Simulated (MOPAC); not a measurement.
# CH5AlF− (SMILES F[CH2][AlH3-]): a chain of runs, part 2 of 4

MOPAC 23.2.5. The steps go on from the part before.

### Step 4. Energy and one-electron properties at AM1 (run 3)

Input file job.mop:

```
AM1 BONDS 1SCF PI CHARGE=-1 DENSITY AUX(PRECISION=6) THREADS=1
CH5AlF
F[CH2][AlH3-]
F -1.257001 1 1.349526 1 -0.795866 1
C -0.571621 1 0.149393 1 -0.741258 1
Al 0.505372 1 -0.138028 1 0.717914 1
H 0.047325 1 0.084097 1 -1.680243 1
H -1.342397 1 -0.669777 1 -0.802773 1
H -0.285807 1 -0.127841 1 1.936035 1
H 1.125707 1 -1.440520 1 0.543905 1
H 1.529117 1 0.889310 1 0.797548 1
```

Run with:

```console
$ mopac job.mop
```

job.out:

```text
MOPAC v23.2.5
AM1 CALCULATION RESULTS

 *  AM1        - The AM1 Hamiltonian to be used
 *
 *
 *
 *                 CHARGE ON SYSTEM = -1
 *
 *
 *
 *  1SCF       - DO 1 SCF AND THEN STOP
 *  THREADS=1  - MULTI-THREADING NOT USED
 *  AUX        - OUTPUT AUXILIARY INFORMATION
 *  DENSITY    - FINAL DENSITY MATRIX TO BE PRINTED
 *  BONDS      - FINAL BOND-ORDER MATRIX TO BE PRINTED
 *  PI         - BONDS MATRIX, SPLIT INTO SIGMA-PI-DELL COMPONENTS, TO BE PRINTED
AM1 BONDS 1SCF PI CHARGE=-1 DENSITY AUX(PRECISION=6) THREADS=1
 CH5AlF
 F[CH2][AlH3-]
   ATOM   CHEMICAL          X               Y               Z
  NUMBER   SYMBOL      (ANGSTROMS)     (ANGSTROMS)     (ANGSTROMS)

     1       F         -1.25700100  *   1.34952600  *  -0.79586600  *
     2       C         -0.57162100  *   0.14939300  *  -0.74125800  *
     3      Al          0.50537200  *  -0.13802800  *   0.71791400  *
     4       H          0.04732500  *   0.08409700  *  -1.68024300  *
     5       H         -1.34239700  *  -0.66977700  *  -0.80277300  *
     6       H         -0.28580700  *  -0.12784100  *   1.93603500  *
     7       H          1.12570700  *  -1.44052000  *   0.54390500  *
     8       H          1.52911700  *   0.88931000  *   0.79754800  *

          CARTESIAN COORDINATES

    NO.       ATOM           X           Y           Z

     1         F         -1.2570      1.3495     -0.7959
     2         C         -0.5716      0.1494     -0.7413
     3        Al          0.5054     -0.1380      0.7179
     4         H          0.0473      0.0841     -1.6802
     5         H         -1.3424     -0.6698     -0.8028
     6         H         -0.2858     -0.1278      1.9360
     7         H          1.1257     -1.4405      0.5439
     8         H          1.5291      0.8893      0.7975

           Empirical Formula: C H5 F Al  =     8 atoms

      MOLECULAR POINT GROUP   :   Cs

      RHF CALCULATION, NO. OF DOUBLY OCCUPIED LEVELS = 10

 -------------------------------------------------------------------------------
 AM1 BONDS 1SCF PI CHARGE=-1 DENSITY AUX(PRECISION=6) THREADS=1
 CH5AlF
 F[CH2][AlH3-]

     1SCF WAS SPECIFIED, SO BFGS WAS NOT USED
     SCF FIELD WAS ACHIEVED

                              AM1 CALCULATION

          FINAL HEAT OF FORMATION =       -107.73268 KCAL/MOL =    -450.75355 KJ/MOL

          COSMO AREA              =        102.21 SQUARE ANGSTROMS
          COSMO VOLUME            =         88.34 CUBIC ANGSTROMS

          IONIZATION POTENTIAL    =          5.059099 EV
          HOMO LUMO ENERGIES (EV) =         -5.059  7.341
          NO. OF FILLED LEVELS    =         10
          MOLECULAR WEIGHT        =         63.0304         POINT GROUP:  Cs

          MOLECULAR DIMENSIONS (Angstroms)

            Atom       Atom       Distance
            H     7    F     1     3.90597
            H     5    H     8     3.43927
            H     6    H     4     3.31870

          SCF CALCULATIONS        =          1

          WALL-CLOCK TIME         =      0.004 SECONDS
          COMPUTATION TIME        =      0.004 SECONDS

   ATOM   CHEMICAL          X               Y               Z
  NUMBER   SYMBOL      (ANGSTROMS)     (ANGSTROMS)     (ANGSTROMS)

     1       F         -1.25700100  *   1.34952600  *  -0.79586600  *
     2       C         -0.57162100  *   0.14939300  *  -0.74125800  *
     3      Al          0.50537200  *  -0.13802800  *   0.71791400  *
     4       H          0.04732500  *   0.08409700  *  -1.68024300  *
     5       H         -1.34239700  *  -0.66977700  *  -0.80277300  *
     6       H         -0.28580700  *  -0.12784100  *   1.93603500  *
     7       H          1.12570700  *  -1.44052000  *   0.54390500  *
     8       H          1.52911700  *   0.88931000  *   0.79754800  *

                             CARTESIAN COORDINATES

   1    F       -1.257001000     1.349526000    -0.795866000
   2    C       -0.571621000     0.149393000    -0.741258000
   3   Al        0.505372000    -0.138028000     0.717914000
   4    H        0.047325000     0.084097000    -1.680243000
   5    H       -1.342397000    -0.669777000    -0.802773000
   6    H       -0.285807000    -0.127841000     1.936035000
   7    H        1.125707000    -1.440520000     0.543905000
   8    H        1.529117000     0.889310000     0.797548000

           Empirical Formula: C H5 F Al  =     8 atoms

      MOLECULAR POINT GROUP   :   Cs

                  EIGENVALUES
 -43.75721 -22.18051 -11.57565 -11.46725 -11.38138  -9.06969  -7.15946  -5.52387
  -5.25110  -5.05910   7.34104   7.87008   7.88238   8.02232   9.11853   9.12194
  10.03614

              NET ATOMIC CHARGES AND DIPOLE CONTRIBUTIONS

  ATOM NO.   TYPE          CHARGE      No. of ELECS.   s-Pop       p-Pop
    1          F          -0.220122        7.2201     1.91955     5.30057
    2          C           0.032343        3.9677     1.22475     2.74291
    3         Al          -0.861360        3.8614     1.04537     2.81599
    4          H           0.013996        0.9860     0.98600
    5          H           0.014023        0.9860     0.98598
    6          H           0.009190        0.9908     0.99081
    7          H           0.002489        0.9975     0.99751
    8          H           0.009440        0.9906     0.99056
 DIPOLE           X         Y         Z       TOTAL
 POINT-CHG.    -2.089     0.855    -2.576     3.425
 HYBRID        -0.368     0.064    -0.527     0.645
 SUM           -2.457     0.919    -3.103     4.063

                     DENSITY MATRIX IS

               S  F  1   PX  F  1   PY  F  1   PZ  F  1    S  C  2   PX  C  2
 ------------------------------------------------------------------------------
  S  F    1   1.919554
 PX  F    1  -0.111973   1.816674
 PY  F    1   0.192653   0.275642   1.506880
 PZ  F    1  -0.011868  -0.017824   0.032406   1.977013
  S  C    2   0.083125   0.190020  -0.335685   0.012614   1.224746
 PX  C    2  -0.155115  -0.087777   0.404167  -0.033495   0.072838   0.937425
 PY  C    2   0.266419   0.424013  -0.577148   0.044759  -0.089028   0.091775
 PZ  C    2  -0.016802  -0.016392   0.013250   0.137975   0.038867   0.048868
  S Al    3   0.012843  -0.038269   0.010736  -0.051353   0.255253   0.222482
 PX Al    3  -0.022569   0.037458  -0.017968   0.038786  -0.295802  -0.163488
 PY Al    3   0.011672  -0.002016   0.015539   0.007538   0.091188   0.080204
 PZ Al    3  -0.025687   0.052549  -0.017809   0.071215  -0.390196  -0.338346
  S  H    4   0.006610  -0.087786   0.038009   0.105662   0.481979   0.446314
  S  H    5   0.006612   0.070391   0.123793   0.005800   0.481990  -0.621876
  S  H    6  -0.006623  -0.003460   0.016518  -0.012222  -0.006269  -0.005903
  S  H    7   0.027237   0.040594  -0.038707   0.031445  -0.031203  -0.002689
  S  H    8  -0.007124  -0.019677   0.008967  -0.003007  -0.005867  -0.024981

              PY  C  2   PZ  C  2    S Al  3   PX Al  3   PY Al  3   PZ Al  3
 ------------------------------------------------------------------------------
 PY  C    2   0.778309
 PZ  C    2  -0.007598   1.027178
  S Al    3  -0.015970   0.338706   1.045374
 PX Al    3   0.032197  -0.379595   0.041821   0.936745
 PY Al    3   0.075042   0.110887  -0.013583   0.021611   0.973649
 PZ Al    3   0.035052  -0.412236   0.054494  -0.063708   0.020916   0.905592
  S  H    4  -0.003824  -0.728429  -0.033832   0.053676  -0.013586   0.040815
  S  H    5  -0.583231  -0.054080  -0.033812   0.029384  -0.026768   0.056124
  S  H    6   0.011651  -0.024858   0.501415  -0.470644   0.005062   0.720304
  S  H    7  -0.010680  -0.013069   0.503905   0.365139  -0.770601  -0.106099
  S  H    8   0.001629  -0.013032   0.501400   0.606673   0.608565   0.044758

               S  H  4    S  H  5    S  H  6    S  H  7    S  H  8
 ------------------------------------------------------------------
  S  H    4   0.986004
  S  H    5  -0.076485   0.985977
  S  H    6   0.070896  -0.022910   0.990810
  S  H    7  -0.009722  -0.008411  -0.026081   0.997511
  S  H    8  -0.021768   0.070712  -0.024352  -0.026023   0.990560

          ATOMIC ORBITAL ELECTRON POPULATIONS

     Atom    s        px        py        pz
    1  F   1.91955   1.81667   1.50688   1.97701
    2  C   1.22475   0.93742   0.77831   1.02718
    3 Al   1.04537   0.93674   0.97365   0.90559
    4  H   0.98600
    5  H   0.98598
    6  H   0.99081
    7  H   0.99751
    8  H   0.99056

          SIGMA-PI BOND-ORDER MATRIX

                 S-SIGMA    P-SIGMA      P-PI     S-SIGMA    P-SIGMA      P-PI
                  F  1       F  1       F  1       C  2       C  2       C  2
------------------------------------------------------------------------------
 S-SIGMA  F  1   0.104626
 P-SIGMA  F  1   0.000000   0.863517
   P-PI   F  1   0.000000   0.000000   0.053557
 S-SIGMA  C  2   0.006910   0.148942   0.000009   0.934747
 P-SIGMA  C  2   0.095294   0.664098   0.000416   0.000000   2.836601
   P-PI   C  2   0.000028   0.000424   0.041611   0.000000   0.000000   0.073119
 S-SIGMA Al  3   0.000165   0.003412   0.000804   0.065154   0.161723   0.002752
 P-SIGMA Al  3   0.001212   0.006921   0.000432   0.247847   0.459442   0.006304
   P-PI  Al  3   0.000094   0.002890   0.001440   0.000220   0.000376   0.015741
 S-SIGMA  H  4   0.000044   0.016050   0.004266   0.232304   0.726936   0.002884
 S-SIGMA  H  5   0.000044   0.016047   0.004267   0.232314   0.726922   0.002891
 S-SIGMA  H  6   0.000044   0.000353   0.000081   0.000039   0.000697   0.000091
 S-SIGMA  H  7   0.000742   0.003994   0.000141   0.000974   0.000003   0.000289
 S-SIGMA  H  8   0.000051   0.000386   0.000090   0.000034   0.000694   0.000102

                 S-SIGMA    P-SIGMA      P-PI     S-SIGMA    S-SIGMA    S-SIGMA
                 Al  3      Al  3      Al  3       H  4       H  5       H  6
------------------------------------------------------------------------------
 S-SIGMA Al  3   0.993038
 P-SIGMA Al  3   0.000000   2.946552
   P-PI  Al  3   0.000000   0.000000   0.025010
 S-SIGMA  H  4   0.001145   0.002620   0.002112   0.999804
 S-SIGMA  H  5   0.001143   0.002617   0.002113   0.005850   0.999803
 S-SIGMA  H  6   0.251417   0.740362   0.000006   0.005026   0.000525   0.999916
 S-SIGMA  H  7   0.253920   0.738395   0.000013   0.000095   0.000071   0.000680
 S-SIGMA  H  8   0.251402   0.740400   0.000006   0.000474   0.005000   0.000593

                 S-SIGMA    S-SIGMA
                  H  7       H  8
------------------------------
 S-SIGMA  H  7   0.999994
 S-SIGMA  H  8   0.000677   0.999911

          BONDING CONTRIBUTION OF EACH M.O.

  0.5582  1.4513  0.9391  1.4059  1.1713  1.4021  1.2091  1.9917  1.9964  1.7052
 -1.9392 -1.9852 -1.9799 -2.0464 -2.1201 -1.9632 -1.7962

            (VALENCIES)   BOND ORDERS

     1  F     (1.022)     2  C 0.958     4  H 0.020     5  H 0.020     3 Al 0.017

     2  C     (3.844)     4  H 0.962     5  H 0.962     3 Al 0.960     1  F 0.958

     3 Al     (3.965)     7  H 0.992     6  H 0.992     8  H 0.992     2  C 0.960     1  F 0.017

     4  H     (1.000)     2  C 0.962     1  F 0.020

     5  H     (1.000)     2  C 0.962     1  F 0.020

     6  H     (1.000)     3 Al 0.992

     7  H     (1.000)     3 Al 0.992

     8  H     (1.000)     3 Al 0.992

 *                    *
 * JOB ENDED NORMALLY *
 *                    *

 TOTAL JOB TIME:             0.00 SECONDS

 == MOPAC DONE ==
```

Run time: 0.04 s. Hardware: 1 thread of Intel Xeon 6975P-C (Granite Rapids), shared host.

Atomic charges (e):

```csv
atom,program's own
F1,-0.220
C2,+0.032
Al3,-0.861
H4,+0.014
H5,+0.014
H6,+0.009
H7,+0.002
H8,+0.009
```

[end of part 2 of 4]
